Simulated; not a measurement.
C$_{4}$H$_{9}$NO (`CC(C)C(N)=O`), relaxed with RKS PBE-D4/def2-SVP in the Gaussian-basis code of the program from a rough embedded geometry. The force threshold is 0.03 eV/Å; the program also tests the step.

Charge 0, multiplicity 1.

Start:

```xyz
15

C     1.154    1.313   -0.082
C    -0.044    0.409   -0.165
C     0.071   -0.536   -1.372
C    -0.323   -0.399    1.112
N    -1.422   -1.075    1.179
O     0.544   -0.422    2.058
H     1.125    1.953    0.772
H     1.291    1.852   -0.998
H     2.099    0.648    0.086
H    -0.919    1.069   -0.265
H     0.214    0.026   -2.267
H    -0.910   -1.116   -1.473
H     0.906   -1.280   -1.249
H    -1.596   -1.550    2.097
H    -2.191   -0.893    0.567
```

```tsv
step	energy (eV)	largest force (eV/Å)	largest move (Å)
1	-7816.8927	6.414	0.000
2	-7817.3285	2.403	0.064
3	-7817.3942	0.236	0.045
4	-7817.3976	0.126	0.023
5	-7817.3998	0.104	0.036
6	-7817.4010	0.055	0.024
7	-7817.4028	0.181	0.072
8	-7817.4039	0.236	0.045
9	-7817.4058	0.351	0.087
10	-7817.4071	0.324	0.051
11	-7817.4080	0.331	0.112
12	-7817.4097	0.235	0.038
13	-7817.4109	0.138	0.010
14	-7817.4119	0.073	0.041
15	-7817.4129	0.098	0.091
16	-7817.4133	0.113	0.055
17	-7817.4137	0.064	0.025
18	-7817.4142	0.085	0.069
19	-7817.4144	0.102	0.054
20	-7817.4147	0.067	0.008
21	-7817.4149	0.026	0.014
```

End:

```xyz
15

C     1.062    1.323   -0.020
C    -0.078    0.323   -0.232
C     0.185   -0.592   -1.441
C    -0.227   -0.562    1.019
N    -1.515   -0.782    1.428
O     0.741   -1.063    1.584
H     0.833    2.036    0.798
H     1.257    1.907   -0.942
H     1.983    0.775    0.260
H    -1.028    0.876   -0.405
H     0.319    0.002   -2.367
H    -0.651   -1.303   -1.605
H     1.107   -1.185   -1.270
H    -1.672   -1.397    2.228
H    -2.316   -0.357    0.965
```

Run time 60 s (2 threads of an AMD EPYC 7R13 on a shared host); peak host memory 0.23 GiB.
